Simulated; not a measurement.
Input file for the program: U-CCSD(T)/cc-pV(T+d)Z on S2, 2S+1 = 3, a point of a bond scan (R = 3.331 Å). Files ending in .json are basis or fitting sets from the Basis Set Exchange.

Input:
```yaml
crystal:
  periodic: [false, false, false]
  atoms:
    - {symbol: S, position_ang: [-0.00000000, -0.00000000, -0.95183732]}
    - {symbol: S, position_ang: [0.00000000, 0.00000000, 2.37959330]}
basis:
  gaussian:
    orbitals: cc-pV_T+d_Z.json
magnetization: {spin_polarized: true, initial_magnetization: 2}
correlation: {method: ccsd_t, electrons: outside_noble_gas}
scf: {omitted_lower_state_checks: [cluster_reference]}
```

Output:

```
Functional definition: HF
[...]
these checks for a lower state are left out or cut short: cluster_reference
integrals: 0.08 GiB planned
452 factors; integrals over basis functions are off by at most 1.3e-3 eV
mean field: 0.15 GiB planned
mean field evaluation 1: about -21627.4704 eV, gradient 5.4e0 eV
mean field evaluation 2: about -21627.4728 eV, gradient 5.4e0 eV
mean field evaluation 4: about -21627.8372 eV, gradient 7.3e-1 eV
mean field evaluation 8: about -21627.8398 eV, gradient 3.1e-2 eV
mean field evaluation 16: about -21627.8398 eV, gradient 8.8e-4 eV
mean field evaluation 32: about -21627.7847 eV, gradient 2.0e0 eV
mean field evaluation 64: about -21632.5553 eV, gradient 6.7e0 eV
mean field evaluation 96: about -21630.6443 eV, gradient 1.3e-5 eV
mean field evaluation 128: about -21630.6443 eV, gradient 2.3e-6 eV
mean field evaluation 160: about -21630.7145 eV, gradient 2.0e-4 eV
mean field evaluation 192: about -21630.7470 eV, gradient 6.6e-1 eV
mean field evaluation 224: about -21633.1048 eV, gradient 8.1e-2 eV
mean field evaluation 256: about -21627.8398 eV, gradient 3.3e-6 eV
mean field evaluation 288: about -21633.1036 eV, gradient 1.4e0 eV
mean field evaluation 320: about -21633.0871 eV, gradient 5.3e-1 eV
mean field evaluation 352: about -21633.0161 eV, gradient 1.6e-2 eV
mean field evaluation 384: about -21633.1217 eV, gradient 5.4e-2 eV
mean field evaluation 416: about -21633.0555 eV, gradient 1.5e0 eV
mean field evaluation 448: about -21630.1770 eV, gradient 5.5e-1 eV
mean field evaluation 480: about -21627.8398 eV, gradient 7.4e-4 eV
mean field -21633.12399477 eV, -795.0026433497 hartree, gradient 2.4e-6 eV, S^2 2.993526; 25 other end points of the search recorded, 0 dependent functions left out
10 core orbitals not correlated
reference -21633.12399477 eV, -795.0026433497 hartree; 7, 5 occupied and 61, 63 virtual orbitals, 452 factors
second order -6.29391822 eV of doubles, -0.00000000 eV of singles
coupled cluster: 0.21 GiB planned
cycle   1  -7.28164414 eV  change   -9.9e-1 eV  update   7.3e-2
cycle   2  -7.63464703 eV  change   -3.5e-1 eV  update   3.0e-2
cycle   3  -7.67418738 eV  change   -4.0e-2 eV  update   1.7e-2
cycle   4  -7.68865456 eV  change   -1.4e-2 eV  update   1.2e-2
cycle   5  -7.71151656 eV  change   -2.3e-2 eV  update   9.3e-3
cycle   6  -7.72196173 eV  change   -1.0e-2 eV  update   3.9e-3
cycle   7  -7.72401900 eV  change   -2.1e-3 eV  update   2.0e-3
cycle   8  -7.72538787 eV  change   -1.4e-3 eV  update   1.1e-3
cycle   9  -7.72529028 eV  change    9.8e-5 eV  update   5.2e-4
cycle  10  -7.72539296 eV  change   -1.0e-4 eV  update   3.3e-4
cycle  11  -7.72559727 eV  change   -2.0e-4 eV  update   2.1e-4
cycle  12  -7.72557842 eV  change    1.9e-5 eV  update   1.1e-4
cycle  13  -7.72551119 eV  change    6.7e-5 eV  update   5.9e-5
cycle  14  -7.72544527 eV  change    6.6e-5 eV  update   3.7e-5
cycle  15  -7.72545132 eV  change   -6.0e-6 eV  update   2.3e-5
cycle  16  -7.72547236 eV  change   -2.1e-5 eV  update   1.4e-5
cycle  17  -7.72548331 eV  change   -1.1e-5 eV  update   1.0e-5
coupled cluster: 0.21 GiB planned
perturbative correction -0.33889269 eV, -0.0124540765 hartree
WARN: the results are in doubt because among natural orbitals full CI differs from the method by -0.186 eV
Total energy: -21641.18837076 eV, -795.2990037012 hartree
In doubt: among natural orbitals full CI differs from the method by -0.186 eV
Checks for a lower state left out: cluster_reference
```

The calculation finished and met its thresholds. Its determinant has ⟨S²⟩ = 2.99, a mixture of spin states.

Warnings raised: large difference.

Cost: roughly 22 core-seconds.
